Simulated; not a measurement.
System: chalcopyrite CdGeAs2. Method: PBE-D4 (PAW).

Settings: plane-wave cutoff 520 eV, 8×8×8 k mesh, Fermi–Dirac smearing 0.01 eV, scalar-relativistic PAW data made under PBE.

Properties against volume:

Shape and atoms are relaxed at each volume.

```
V (Å³/atom)  P (GPa)  direct gap at Γ (eV)   c (Å)  a (Å)
-----------  -------  --------------------  ------  -----
24.194          2.65                 0.090  11.122  5.900
24.698          1.25                 0.196  11.215  5.936
25.203         -0.01                 0.231  11.304  5.973
25.707         -1.12                 0.221  11.391  6.009
26.211         -2.12                 0.213  11.475  6.045
```

At the equilibrium volume the fundamental gap (0.10 eV, with added k points) is indirect, with the band edges at different k points. PBE underestimates the gap so far that the s-like conduction state likely falls among the valence p states at Γ. The fall of the Γ gap on compression then reflects this inverted band order, and shouldn't be taken for the behaviour of the real semiconductor.

Note: the bulk modulus comes from volumes at which shape and atoms were relaxed.

Spin–orbit coupling is not included.

The program is an electronic-structure code.
